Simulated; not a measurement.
A nudged elastic band was laid between two geometries of AlClFH (4 atoms, charge 0, multiplicity 1).

Theory: RKS PBE-D4/def2-SVP.

* movable images: 7
* climbing image: yes
* spring: 5.0 eV/Å²
* optimiser: quadratic models (default)
* start path: through a guess of the saddle point
* force threshold: 0.03 eV/Å
* iteration limit: 60
* end points: relaxed

Initial state:

```xyz
4
Properties=species:S:1:pos:R:3
Al 0.102 -0.060 -0.043
F 0.424 -1.006 1.298
H 1.056 -0.127 -1.296
Cl -1.582 1.193 0.041
```

Final state:

```xyz
4
Properties=species:S:1:pos:R:3
Al -0.365 0.741 -0.923
F 0.779 -0.838 0.479
H 1.464 -1.045 -0.135
Cl -1.878 1.142 0.578
```

Task: What changes between the two ends?

Result: Bonds broken: Al1–H3. Bonds formed: F2–H3. AlClFH becomes AlCl + FH.

Task: What energy profile does the band end with?

Result: The forces met the threshold. The highest image is number 5 of 0 to 8, 2.77 eV above the first end and 0.53 eV above the last; the last end lies 2.23 eV above the first. A vibrational analysis at the climbing image gives one clearly imaginary mode, 1080i cm⁻¹: a first-order saddle point. The orbitals stay closed-shell, which can raise the energy where a bond breaks towards radicals; this wasn't checked here.

| image | path coordinate (Å) | energy (eV) | Al1–H3 (Å) | F2–H3 (Å) |
| --- | --- | --- | --- | --- |
| 0 | 0.00 | 0.00 | 1.58 | 2.81 |
| 1 | 0.31 | 0.15 | 1.58 | 2.57 |
| 2 | 0.62 | 0.62 | 1.58 | 2.26 |
| 3 | 0.93 | 1.40 | 1.59 | 1.93 |
| 4 | 1.24 | 2.30 | 1.63 | 1.59 |
| 5 | 1.55 | 2.77 | 1.73 | 1.25 |
| 6 | 1.85 | 2.45 | 1.97 | 1.01 |
| 7 | 2.15 | 2.26 | 2.33 | 0.95 |
| 8 | 2.45 | 2.23 | 2.68 | 0.94 |

Task: What is the geometry of the highest image?

Result: 
```xyz
4
Properties=species:S:1:pos:R:3:forces:R:3
Al 0.017 0.511 -0.404 -0.02 0.01 0.01
F 0.529 -1.092 0.476 0.00 0.01 0.00
H 1.313 -0.639 -0.386 0.01 -0.01 0.00
Cl -1.859 1.221 0.314 0.02 -0.01 -0.01
```

Task: What are the harmonic wavenumbers there?

Result: 1080i, 154, 292, 507, 579, 1611 cm⁻¹.

The band took 9 iterations and of the order of 60 core-seconds.

Run time: 62 s on 1 thread of Arm Neoverse V2, with other jobs on the host, peak memory 0.1 GiB.
